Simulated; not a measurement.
# What a trial cell of Al3Cu relaxes into

Computed with DFT r2SCAN, scalar-relativistic, plane waves, PAW. Cutoff 500 eV, Γ-centred k mesh, Gaussian smearing, no spin polarisation in the final step.

A relaxed cell is given with its space group left out.

```xyz
8
Lattice="4.2868 0.0000 0.0000 -2.1434 3.7125 0.0000 0.0000 0.0000 7.7647" Properties=species:S:1:pos:R:3 pbc="T T T"
Al    0.0000    0.0000    1.9412
Al    0.0000    0.0000    5.8236
Al    0.0000    2.4750    4.4681
Al    2.1434    1.2375    0.5857
Al    0.0000    2.4750    7.1790
Al    2.1434    1.2375    3.2966
Cu    0.0000    2.4750    1.9412
Cu    2.1434    1.2375    5.8236
```

The zero of energy is the elements' standard structures at the same level; no fitted shifts are applied.

(1) What space group does it have?

(2) What is its formation energy per atom?

(3) Is it a metal?

Results:

(1) P6_3/mmc (No. 194). Conventional cell: a = 4.287 Å, c = 7.765 Å. Around Al on Wyckoff site b (2 atoms of the primitive cell) lie 3 Cu at 2.48 Å and 6 Al at 2.82 Å; Al on Wyckoff site f (4 atoms of the primitive cell) has 1 Cu at 2.53 Å, 7 Al at 2.71–2.82 Å and 3 Cu at 2.82 Å; Cu has 5 Al at 2.48–2.53 Å and 6 Al at 2.82 Å.

(2) 0.06 eV/atom.

(3) Yes, bands cross the Fermi level on the 12×12×6 mesh.

The final run used a 12×12×6 mesh on its 8-atom cell and 0.10 eV smearing. The k mesh leaves about 4 meV/atom of noise in metals. The cell came from a trial start, so Al3Cu may not exist in this structure.

Cost: 3 runs of about 8.5 core-minutes in all, on Arm Neoverse N1 (shared hosts).